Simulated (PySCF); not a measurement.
# HNC (hydrogen isocyanide) at CISD/STO-3G

Aim: the vertical singlet–triplet gap of HNC (hydrogen isocyanide) at CISD/STO-3G, from 2 runs. The job is set up through a Python script.

The calculation is run with PySCF 2.14.0.

18 further runs of the same task are left out: 7 that didn't finish, 11 set aside as unsound or not needed.

## (1) Starting point

HNC has 3 atoms, charge 0, and is taken as a singlet. SMILES: `[C-]#[NH+]`. The coordinates come from a GFN2-xTB relaxation.

Bond lengths: C1–N2 1.158 Å, N2–H3 0.998 Å. Angles: C1–N2–H3 180.0°.

## (2) A single-point energy at CISD/STO-3G

geometry.xyz reads:

```xyz
3

C     -0.621730     0.881050    -0.240870
N      0.030280    -0.042450     0.011770
H      0.591450    -0.838600     0.229100
```

job.py reads:

```python
from pyscf import gto, ci

mol = gto.M(
    atom='geometry.xyz',
    verbose=3,
    basis='sto-3g',
    charge=0,
    max_memory=1860,
    spin=0,
)

myscf = mol.RHF()
myscf.conv_tol = 1e-10
myscf.kernel()
if not myscf.converged:
    myscf = myscf.newton().run(myscf.mo_coeff, myscf.mo_occ)

cisd = ci.CISD(myscf, frozen=2)
cisd.kernel()
energy = cisd.e_tot
print('E(%s) = %.9f' % ('CISD', energy))
```

On the command line:

```bash
$ OMP_NUM_THREADS=1 python job.py
```

What it wrote:

```text
converged SCF energy = -91.6438511338496
E(RCISD) = -91.77429327678385  E_corr = -0.130442142934251
E(CISD) = -91.774293277
```

Wall time 0.89 s (1 thread of Arm Neoverse V1, shared host); peak memory 0.12 GiB.

## (3) The triplet at the same level

input.py reads:

```python
from pyscf import gto, ci

mol = gto.M(
    atom='''
C     -1.174899     1.664943    -0.455178
N      0.057221    -0.080219     0.022242
H      1.117679    -1.584724     0.432936
''',
    spin=2,
    max_memory=1860,
    basis='sto-3g',
    unit='bohr',
    verbose=4,
)

calc0 = mol.UHF()
calc0.conv_tol = 1e-10
calc0.kernel()
if not calc0.converged:
    calc0 = calc0.newton().run(calc0.mo_coeff, calc0.mo_occ)

cisd = ci.CISD(calc0, frozen=2)
cisd.kernel()
e_final = cisd.e_tot
print('E(%s) = %.9f' % ('CISD', e_final))
```

On the command line:

```bash
$ OMP_NUM_THREADS=1 python input.py
```

What it wrote:

```text
PySCF version 2.14.0

[INPUT] num. atoms = 3
[INPUT] num. electrons = 14
[INPUT] charge = 0
[INPUT] spin (= nelec alpha-beta = 2S) = 2
[INPUT] symmetry False subgroup None
[INPUT] Mole.unit = bohr
[INPUT] Symbol           X                Y                Z      unit          X                Y                Z       unit  Magmom
[INPUT]  1 C     -0.621729775933   0.881049893081  -0.240869824512 AA   -1.174899000000   1.664943000000  -0.455178000000 Bohr   0.0
[INPUT]  2 N      0.030280049186  -0.042450066683   0.011769959525 AA    0.057221000000  -0.080219000000   0.022242000000 Bohr   0.0
[INPUT]  3 H      0.591450255924  -0.838599826398   0.229099864987 AA    1.117679000000  -1.584724000000   0.432936000000 Bohr   0.0

nuclear repulsion = 24.3710997164766
number of shells = 7
number of NR pGTOs = 33
number of NR cGTOs = 11
basis = sto-3g
ecp = {}

[... 18 lines left out ...]
[... the frontier-level lines of each cycle are left out ...]
[... 3 lines left out ...]
[... 58 lines left out ...]
converged SCF energy = -91.4377149565257  <S^2> = 2.1841575  2S+1 = 3.1203573
[... 1 line left out ...]
******** <class 'pyscf.ci.ucisd.UCISD'> ********
CISD nocc = (np.int64(6), np.int64(4)), nmo = (9, 9)
frozen orbitals 2
max_cycle = 50
direct = 0
conv_tol = 1e-09
max_cycle = 50
max_space = 12
lindep = 0
nroots = 1
Init t2, MP2 energy = -0.0710368377837846
UCISD converged
E(UCISD) = -91.53411824777933  E_corr = -0.09640329125365843
E(CISD) = -91.534118248
```

Run time: 0.91 s. Hardware: 1 thread of Arm Neoverse V1, shared host; peak memory 0.12 GiB.

## (4) Summary of results

Level: CISD/STO-3G, 2 core orbitals frozen.

| quantity | value |
| --- | --- |
| singlet: total energy | -91.77429 Eh |
| singlet: dipole moment (Hartree–Fock density) | 2.47 D |
| singlet: HOMO energy (Hartree–Fock orbitals) | -10.83 eV |
| singlet: LUMO energy (Hartree–Fock orbitals) | 10.05 eV |
| singlet: HOMO–LUMO gap (Hartree–Fock orbitals) | 20.88 eV |
| singlet: correlation energy (2 core orbitals frozen) | -130.4 mEh |
| triplet: total energy | -91.53412 Eh |
| triplet: dipole moment (Hartree–Fock density) | 0.55 D |
| triplet: HOMO energy (Hartree–Fock orbitals) (highest over α and β) | -3.83 eV |
| triplet: LUMO energy (Hartree–Fock orbitals) (lowest over α and β) | 5.50 eV |
| triplet: correlation energy (2 core orbitals frozen) | -96.4 mEh |
| triplet: ⟨S²⟩ of the reference determinant | 2.184 |
| vertical energy of the triplet above the singlet | 6.535 eV |

In words: At this shape the triplet lies 6.54 eV (631 kJ/mol) above the singlet. In a minimal basis such a difference can be off by several eV, whatever the method. Mulliken charges (singlet) of the mean-field density run from -0.40 on N2 to +0.27 on H3; they depend strongly on the basis. ⟨S²⟩ (triplet) is 2.18 where a pure triplet has 2.00: the reference is spin-contaminated.
